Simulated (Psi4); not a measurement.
# OMP2/cc-pVTZ (density fitting for correlation) run of [BH2F2]− (SMILES F[BH2-]F)

What is the energy change on altering one bond length of [BH2F2]− at OMP2/cc-pVTZ (density fitting for correlation)? 

Program for the calculation: Psi4 1.11.

### 1 The molecule

The species is [BH2F2]− (5 atoms), meant as a singlet with charge -1. SMILES: `F[BH2-]F`. The coordinates come from a GFN2-xTB relaxation.

Bond lengths: F1–B2 1.425 Å, B2–F3 1.425 Å, B2–H4 1.225 Å, B2–H5 1.225 Å. Angles: F1–B2–F3 107.4°, F1–B2–H4 109.0°, F1–B2–H5 109.1°, F3–B2–H4 109.0°, F3–B2–H5 109.1°, H4–B2–H5 113.0°.

### 2 The energy at OMP2/cc-pVTZ (density fitting for correlation)

Contents of calc.py:

```python
import psi4

psi4.set_memory('1600 MB')
psi4.set_num_threads(1)
psi4.core.set_output_file('output.dat', False)

molecule = psi4.geometry("""
-1 1
F     -1.176970     0.624500     0.383180
B      0.033530     0.014270    -0.056090
F      0.407580    -0.947330     0.926670
H     -0.171950    -0.560090    -1.118950
H      0.907810     0.868650    -0.134810
symmetry c1
no_reorient
no_com
""")

psi4.set_options({
    'puream': True,
    'e_convergence': 1e-09,
    'd_convergence': 1e-08,
    'scf_type': 'pk',
    'num_frozen_docc': 3,
})

E, wfn = psi4.energy("omp2/cc-pVTZ", molecule=molecule, return_wfn=True)
print(f'omp2/cc-pVTZ energy: {E:.10f} Eh')
for k, v in sorted(psi4.core.scalar_variables().items()):
    print(f'{k:45s} {v:18.10f}')
```

Run with:

```sh
python calc.py
```

output.dat:

```text
[...]
  Running in c1 symmetry.
[...]
  Nuclear repulsion =   65.473347089984955
[...]
  Multiplicity = 1
[...]
  Nalpha       = 13
  Nbeta        = 13
[...]
    Number of basis functions: 118
[...]
   @RHF iter   1:  -224.85505116919285   -1.04776e+00   3.72371e-03 DIIS/ADIIS
[...]
   @RHF iter  10:  -224.92401872814716   -2.75691e-12   4.55416e-09 DIIS
[...]
    Orbital Energies [Eh]
    ---------------------
    Doubly Occupied:
       1A    -26.005113     2A    -26.005068     3A     -7.387173
       4A     -1.322627     5A     -1.291934     6A     -0.528331
       7A     -0.433533     8A     -0.427967     9A     -0.427005
      10A     -0.370917    11A     -0.345247    12A     -0.286738
      13A     -0.184968
[...]
  @RHF Final Energy:  -224.92401872814716
   => Energetics <=
    Nuclear Repulsion Energy =             65.4733470899849550
    One-Electron Energy =                -450.7614891610816699
    Two-Electron Energy =                 160.3641233429495685
    Total Energy =                       -224.9240187281471606
[...]
 Multipole Moments:
 ------------------------------------------------------------------------------------
     Multipole            Electronic (a.u.)      Nuclear  (a.u.)        Total (a.u.)
 ------------------------------------------------------------------------------------
 L = 1.  Multiply by 2.5417464519 to convert [e a0] to [Debye]
 Dipole X            :         11.6304667          -11.3780410            0.2524257
 Dipole Y            :          4.8792072           -4.7726167            0.1065905
 Dipole Z            :        -19.8049370           19.3780832           -0.4268539
 Magnitude           :                                                    0.5072322
[...]
	Warning: cc_lambda option is changed to TRUE
	For this residual convergence, default PCG convergence is:     1.00e-07
[...]
	DF-MP2 Total Energy (a.u.)         :  -225.56629600586086
[...]
	DF-MP2 Total Energy (a.u.)         :  -225.57296981522313
[...]
	DF-OMP2 Total Energy (a.u.)        :  -225.57296981522205
[...]
```

Standard output:

```text
omp2/cc-pVTZ energy: -225.5729698152 Eh
CURRENT CORRELATION ENERGY                         -0.6489510871
CURRENT ENERGY                                   -225.5729698152
CURRENT REFERENCE ENERGY                         -224.9240187281
DD SOLVATION ENERGY                                 0.0000000000
HF KINETIC ENERGY                                 224.9086468430
HF POTENTIAL ENERGY                              -449.8326655711
HF TOTAL ENERGY                                  -224.9240187281
HF VIRIAL RATIO                                     2.0000683472
MP2 CORRELATION ENERGY                             -0.6422772777
MP2 DOUBLES ENERGY                                 -0.6422772777
MP2 SINGLES ENERGY                                  0.0000000000
MP2 TOTAL ENERGY                                 -225.5662960059
NUCLEAR REPULSION ENERGY                           65.4733470900
OMP2 CORRELATION ENERGY                            -0.6489510871
OMP2 REFERENCE CORRECTION ENERGY                    0.0072844575
OMP2 TOTAL ENERGY                                -225.5729698152
ONE-ELECTRON ENERGY                              -450.7614891611
PCM POLARIZATION ENERGY                             0.0000000000
PE ENERGY                                           0.0000000000
SCF ITERATION ENERGY                             -224.9240187281
SCF ITERATIONS                                     10.0000000000
SCF TOTAL ENERGY                                 -224.9240187281
SCS(N)-MP2 CORRELATION ENERGY                     224.9240187281
SCS(N)-MP2 TOTAL ENERGY                             0.0000000000
SCS(N)-OMP2 CORRELATION ENERGY                    224.9240187281
SCS(N)-OMP2 TOTAL ENERGY                            0.0000000000
SCS-MP2 CORRELATION ENERGY                        224.9240187281
SCS-MP2 TOTAL ENERGY                                0.0000000000
SCS-OMP2 CORRELATION ENERGY                       224.9240187281
SCS-OMP2 TOTAL ENERGY                               0.0000000000
SOS-MP2 CORRELATION ENERGY                        224.9240187281
SOS-MP2 TOTAL ENERGY                                0.0000000000
SOS-OMP2 CORRELATION ENERGY                       224.9240187281
SOS-OMP2 TOTAL ENERGY                               0.0000000000
TWO-ELECTRON ENERGY                               160.3641233429
```

It took 26 s on 1 thread of AMD EPYC 7R43 (Zen 3), shared host; peak memory 0.57 GiB.

### 3 The distorted shape at the same level

Contents of job.dat:

```
memory 1600 mb

molecule system {
  -1 1
  F     -0.930401     1.313713     1.658578
  B      0.280099     0.703483     1.219308
  F      0.654149    -0.258117     2.202068
  H     -0.171950    -0.560090    -1.118950
  H      1.154379     1.557863     1.140588
  units angstrom
  symmetry c1
  no_reorient
  no_com
}

set basis cc-pVTZ
set puream true
set e_convergence 1e-09
set d_convergence 1e-08
set scf_type pk
set num_frozen_docc 3

energy('omp2')
```

Run with:

```sh
psi4 job.dat job.out -n 1
```

job.out:

```text
[...]
  Running in c1 symmetry.
[...]
  Nuclear repulsion =   62.558746032401167
[...]
  Multiplicity = 1
[...]
  Nalpha       = 13
  Nbeta        = 13
[...]
    Number of basis functions: 118
[...]
   @RHF iter   1:  -224.74874915183767   -1.19368e+00   3.58299e-03 DIIS/ADIIS
[...]
   @RHF iter  11:  -224.81431014846788   -3.49587e-12   4.99557e-09 DIIS
[...]
    Orbital Energies [Eh]
    ---------------------
    Doubly Occupied:
       1A    -26.103410     2A    -26.103363     3A     -7.559377
       4A     -1.413496     5A     -1.381961     6A     -0.609024
       7A     -0.523276     8A     -0.518742     9A     -0.490340
      10A     -0.451579    11A     -0.433213    12A     -0.347449
      13A     -0.089926
[...]
  @RHF Final Energy:  -224.81431014846788
   => Energetics <=
    Nuclear Repulsion Energy =             62.5587460324011673
    One-Electron Energy =                -442.6958015169382179
    Two-Electron Energy =                 155.3227453360691470
    Total Energy =                       -224.8143101484678823
[...]
 Multipole Moments:
 ------------------------------------------------------------------------------------
     Multipole            Electronic (a.u.)      Nuclear  (a.u.)        Total (a.u.)
 ------------------------------------------------------------------------------------
 L = 1.  Multiply by 2.5417464519 to convert [e a0] to [Debye]
 Dipole X            :          0.5182565           -0.1952919            0.3229646
 Dipole Y            :        -26.2494494           26.4855548            0.2361054
 Dipole Z            :        -77.4799054           77.2217533           -0.2581522
 Magnitude           :                                                    0.4761244
[...]
	Warning: cc_lambda option is changed to TRUE
	For this residual convergence, default PCG convergence is:     1.00e-07
[...]
	DF-MP2 Total Energy (a.u.)         :  -225.45342169536278
[...]
	DF-MP2 Total Energy (a.u.)         :  -225.46348067470899
[...]
	DF-OMP2 Total Energy (a.u.)        :  -225.46348067472306
[...]
```

It took 23 s on 1 thread of AMD EPYC 7R43 (Zen 3), shared host; peak memory 0.58 GiB.

### 4 Summary of results

Level: OMP2/cc-pVTZ (density fitting for correlation), 3 core orbitals frozen.

| quantity | value |
| --- | --- |
| first shape: total energy | -225.57297 Eh |
| first shape: HOMO energy (Hartree–Fock orbitals) | -5.03 eV |
| first shape: LUMO energy (Hartree–Fock orbitals) | 10.96 eV |
| first shape: HOMO–LUMO gap (to an unbound level, set by the basis) | 15.99 eV |
| first shape: correlation energy (3 core orbitals frozen) | -649.0 mEh |
| distorted shape: total energy | -225.46348 Eh |
| distorted shape: HOMO energy (Hartree–Fock orbitals) | -2.45 eV |
| distorted shape: LUMO energy (Hartree–Fock orbitals) | 7.65 eV |
| distorted shape: HOMO–LUMO gap (to an unbound level, set by the basis) | 10.10 eV |
| distorted shape: correlation energy (3 core orbitals frozen) | -649.2 mEh |
| energy change with the B2–H4 bond stretched from 1.225 to 2.696 Å | 2.979 eV |

What this shows: With the B2–H4 bond stretched from 1.225 to 2.696 Å the energy rises by 2.98 eV (287 kJ/mol). The first shape isn't relaxed at this level, so the change isn't measured from a minimum.
